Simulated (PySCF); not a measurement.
# B2PLYP/STO-6G run of HBS (hydrogen boron sulfide)

What is the vertical singlet–triplet gap of HBS (hydrogen boron sulfide) at B2PLYP/STO-6G? 

The results are computed with PySCF 2.14.0.

29 further runs of the same task are left out: 15 that didn't finish, 14 set aside as unsound or not needed.

## 1. The molecule

HBS: 3 atoms, total charge 0, spin state singlet. SMILES: `B=S`. The shape is that of a GFN2-xTB optimisation.

Bond lengths: B1–S2 1.592 Å, B1–H3 1.144 Å. Angles: S2–B1–H3 179.9°.

## 2. The energy at B2PLYP/STO-6G

The input, run.py:

```python
from pyscf import gto, dft, mp

molecule = gto.Mole()
molecule.atom = '''
B       -0.041030      -0.016100       0.142540
S        0.395320       0.146510      -1.379660
H       -0.354300      -0.130410       1.237110
'''
molecule.verbose = 3
molecule.basis = 'sto-6g'
molecule.max_memory = 1860
molecule.charge = 0
molecule.spin = 0
molecule.build()

calc0 = dft.RKS(molecule, xc='0.53*HF + 0.47*B88, 0.73*LYP')
calc0.grids.level = 5
calc0.conv_tol = 1e-10
calc0.kernel()
if not calc0.converged:
    calc0 = calc0.newton().run(calc0.mo_coeff, calc0.mo_occ)

pt = mp.MP2(calc0, frozen=6).run()
e_final = calc0.e_tot + 0.27 * pt.e_corr
print('PT2 part  %.8f' % (0.27 * pt.e_corr))
print('Final energy', e_final)
```

Run with:

```bash
$ OMP_NUM_THREADS=1 python run.py
```

What it wrote:

```text
converged SCF energy = -421.951183104842
E(RMP2) = -422.096647651572  E_corr = -0.145464546729849
E(SCS-RMP2) = -422.095770709921  E_corr = -0.144587605079139
PT2 part  -0.03927543
Final energy -421.9904585324587
```

Wall time 1.9 s (1 thread of Arm Neoverse V1, shared host); peak memory 0.17 GiB.

## 3. The triplet, same level

The input, run.py:

```python
from pyscf import gto, dft, mp

mol = gto.M(
    atom='''
B     -0.077535    -0.030425     0.269362
S      0.747047     0.276864    -2.607180
H     -0.669530    -0.246439     2.337799
''',
    spin=2,
    max_memory=1860,
    basis='sto-6g',
    verbose=3,
    unit='bohr',
    charge=0,
)

mf = dft.UKS(mol, xc='0.53*HF + 0.47*B88, 0.73*LYP')
mf.grids.level = 5
mf.conv_tol = 1e-10
mf.kernel()
if not mf.converged:
    mf = mf.newton().run(mf.mo_coeff, mf.mo_occ)

pt = mp.MP2(mf, frozen=6).run()
energy = mf.e_tot + 0.27 * pt.e_corr
print('PT2 part  %.8f' % (0.27 * pt.e_corr))
print('E(%s) = %.9f' % ('B2PLYP', energy))
```

Run with:

```bash
$ OMP_NUM_THREADS=1 python run.py
```

What it wrote:

```text
WARN: HOMO 0.0816201204055457 >= LUMO -0.29091359192752

converged SCF energy = -421.77570622452  <S^2> = 2.0061274  2S+1 = 3.0040822
E(UMP2) = -421.827606087387  E_corr = -0.0518998628672809
E(SCS-UMP2) = -421.831602318483  E_corr = -0.0558960939625079
PT2 part  -0.01401296
E(B2PLYP) = -421.789719187
```

It took 3.6 s on 1 thread of Arm Neoverse V1, shared host; peak memory 0.18 GiB.

## 4. Summary of results

Level: B2PLYP/STO-6G, 6 core orbitals frozen.

| quantity | value |
| --- | --- |
| singlet: total energy | -421.99046 Eh |
| singlet: dipole moment (SCF part) | 0.49 D |
| singlet: HOMO energy (SCF part's orbitals) | -6.53 eV |
| singlet: LUMO energy (SCF part's orbitals) | 4.78 eV |
| singlet: HOMO–LUMO gap (SCF part's orbitals) | 11.31 eV |
| triplet: total energy | -421.78972 Eh |
| triplet: dipole moment (SCF part) | 0.92 D |
| triplet: HOMO energy (SCF part's orbitals) (highest over α and β) | -1.81 eV |
| triplet: LUMO energy (SCF part's orbitals) (lowest over α and β) | -0.24 eV |
| triplet: ⟨S²⟩ | 2.006 |
| vertical energy of the triplet above the singlet | 5.462 eV |

What this shows: At this shape the triplet lies 5.46 eV (527 kJ/mol) above the singlet. In a minimal basis such a difference can be off by several eV, whatever the method. Mulliken charges (triplet) run from -0.13 on B1 to +0.18 on S2.
